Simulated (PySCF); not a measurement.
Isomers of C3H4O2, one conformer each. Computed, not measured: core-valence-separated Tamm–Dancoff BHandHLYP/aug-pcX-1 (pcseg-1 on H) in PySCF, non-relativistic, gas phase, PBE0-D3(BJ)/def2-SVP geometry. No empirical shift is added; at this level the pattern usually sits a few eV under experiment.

P. acrylic acid (`C=CC(O)=O`)
Q. β–propiolactone (`O=C1CCO1`)

Main lines, eV (oscillator strength):
1. C K: 285.2 (0.086), 285.9 (0.011), 286.2 (0.013), 286.7 (0.017), 286.7 (0.067); O K: 529.7 (0.046), 532.9 (0.023), 533.7 (0.041), 534.3 (0.006)
2. C K: 281.8 (0.064), 282.4 (0.044), 285.0 (0.078), 286.4 (0.031), 286.9 (0.022); O K: 529.2 (0.039), 532.5 (0.016), 533.4 (0.025), 534.2 (0.008), 535.7 (0.007)
Listed: the first five lines at most of each edge with a tenth or more of its strongest line's intensity; roots within 0.03 eV on the same or equivalent atoms are summed. Only the lowest roots were sought, and the top ones are left out.

Problem. Which spectrum belongs to which isomer?

Solution. 1 = Q, 2 = P.
- P: first C line listed at 281.8 eV, hole on the terminal =CH2 carbon (1s→π*); first O line listed at 529.2 eV, hole on the acid carbonyl oxygen (1s→π*).
- Q: first C line listed at 285.2 eV, hole on the ester carbonyl carbon (1s→π*); first O line listed at 529.7 eV, hole on the ester carbonyl oxygen (1s→π*).

Problem. What are the ground-state energies of the isomers at BHandHLYP/aug-pcX-1 (pcseg-1 on H), relative to the lowest?

Solution. P 0.0, Q 40.0 kJ/mol (electronic energies on these geometries, no dispersion or zero-point terms).

Of two timed runs behind this (inputs of 9 atoms), the shorter took 8.5 s of wall time and the longer 28 s, on one thread of Intel Xeon at 2.6 GHz (where recorded). Some hosts were shared with other jobs, which can slow a run.
